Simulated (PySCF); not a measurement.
Molecule: spirohexane (SMILES C1CC2(C1)CC2).

Geometry:
```json
{"atom": "C1", "x (Å)": "1.774", "y (Å)": "-0.288", "z (Å)": "-0.022"}
{"atom": "C2", "x (Å)": "0.681", "y (Å)": "-0.413", "z (Å)": "1.062"}
{"atom": "C3", "x (Å)": "-0.318", "y (Å)": "0.111", "z (Å)": "0.034"}
{"atom": "C4", "x (Å)": "0.822", "y (Å)": "0.598", "z (Å)": "-0.856"}
{"atom": "C5", "x (Å)": "-1.527", "y (Å)": "-0.629", "z (Å)": "-0.443"}
{"atom": "C6", "x (Å)": "-1.671", "y (Å)": "0.702", "z (Å)": "0.246"}
{"atom": "H7", "x (Å)": "1.971", "y (Å)": "-1.251", "z (Å)": "-0.515"}
{"atom": "H8", "x (Å)": "2.737", "y (Å)": "0.150", "z (Å)": "0.280"}
{"atom": "H9", "x (Å)": "0.831", "y (Å)": "0.295", "z (Å)": "1.894"}
{"atom": "H10", "x (Å)": "0.493", "y (Å)": "-1.414", "z (Å)": "1.481"}
{"atom": "H11", "x (Å)": "1.024", "y (Å)": "1.673", "z (Å)": "-0.721"}
{"atom": "H12", "x (Å)": "0.745", "y (Å)": "0.386", "z (Å)": "-1.933"}
{"atom": "H13", "x (Å)": "-1.710", "y (Å)": "-0.673", "z (Å)": "-1.521"}
{"atom": "H14", "x (Å)": "-1.828", "y (Å)": "-1.528", "z (Å)": "0.104"}
{"atom": "H15", "x (Å)": "-1.952", "y (Å)": "1.568", "z (Å)": "-0.360"}
{"atom": "H16", "x (Å)": "-2.071", "y (Å)": "0.715", "z (Å)": "1.264"}
```

Geometry PBE0-D3(BJ)/def2-SVP throughout; GIAO in PySCF, gas phase, one conformer, non-relativistic; equivalent atoms averaged; basis pcSseg-1.

For orientation, KT3 gives these shifts δ (against TMS at the same level): C2/C4 35.5, C1 21.3, C3 21.5, C5/C6 15.8, H7/H8 2.06, H9/H10/H11/H12 2.09, H13/H14/H15/H16 0.40 ppm.

A run gave: C2/C4 29.5, C1 16.7, C3 17.0, C5/C6 13.6, H7/H8 1.88, H9/H10/H11/H12 1.86, H13/H14/H15/H16 0.41 ppm (shifts δ (against TMS at the same level)).

Which functional was used in that run?
A. wB97X-D
B. LDA
C. LC-wPBE
D. B3LYP

## Answers

C. C2/C4 tells them apart best: LC-wPBE gives 29.5, wB97X-D gives 31.7, B3LYP gives 34.0, LDA gives 33.5 ppm.

Wall-clock times with 16 atoms in the input: B3LYP/pcSseg-1 NMR shielding, 13 s; wB97X-D/pcSseg-1 NMR shielding, 17 s; LDA/pcSseg-1 NMR shielding, 17 s; KT3/pcSseg-1 NMR shielding, 21 s; LC-wPBE/pcSseg-1 NMR shielding, 26 s. They ran on one thread of Arm Neoverse V1. The times give a sense of scale, and aren't a controlled comparison. The hosts were shared with other jobs.
